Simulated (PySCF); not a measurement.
Gas-phase reaction: 2 CH3COOH + CH4 + C3H4 (propyne) ⇌ 4 CH3CHO (ethanal)

Method: PySCF energies plus ideal-gas RRHO corrections (1 bar). The comparison is the NASA 1993 polynomial table, which mixes measured and estimated data. † marks an energy on the PBE0/def2-TZVP geometry and frequencies; other levels use their own. 6-31G* has spherical d functions here. All species are closed-shell singlets. B3LYP is the form with VWN-RPA correlation. The harmonic model lacks anharmonicity and excited electronic states, which grow with temperature; levels with a mode under 35 cm⁻¹ are left out. Internal rotation in CH3COOH, CH3CHO (ethanal) is treated as a harmonic vibration of one conformer, which makes the entropy rough.

log10 K (1 bar standard state):

| T (K) | table | B3LYP/6-31G* | BLYP/def2-TZVP† | HF/6-31G* |
|---|---|---|---|---|
| 500 | -6.6 | -1.5 | -3.7 | -1.4 |
| 1400 | -0.9 | 0.5 | -0.3 | 0.8 |
| 1600 | -0.6 | 0.6 | 0.0 | 1.0 |
| 1800 | -0.4 | 0.7 | 0.2 | 1.1 |
| 2500 | 0.1 | 1.0 | 0.6 | 1.4 |
Ten kJ in ΔG° is worth 1.04 decades in K at 500 K and 0.21 at 2500 K.
